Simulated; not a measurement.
Input file:

```yaml
crystal:
  periodic: [false, false, false]
  atoms:
    - {symbol: O, position_ang: [0.000000, 0.000000, 0.000000]}
    - {symbol: S, position_ang: [0.000000, 0.000000, 4.409000]}
basis:
  gaussian: {orbitals: def2-SVP}
total_charge: 1
magnetization: {spin_polarized: false, initial_magnetization: 3}
hamiltonian: {xc: pbe}
correlation: {method: fic_mrcisd_q, electrons: valence, active_space: {window: {electrons: 5, orbitals: 5}}}
```

```sh
$ dft run in.yaml --threads 1 --pin off --events-out ev --progress --plain --max-ram 2393MiB
```

How does this run end?

Refused. The input was made wrong on purpose (active space on a functional), so the run isn't a sound calculation of what was asked.
```
Error: invalid value for `correlation.active_space`: it starts from restricted Hartree–Fock orbitals; set hamiltonian.xc: hf without magnetization.spin_polarized
```

The run behind this (2 atoms in its input) lasted 0.03 s of wall time on one thread of Arm Neoverse V1. The host was shared, and the program was a development build.
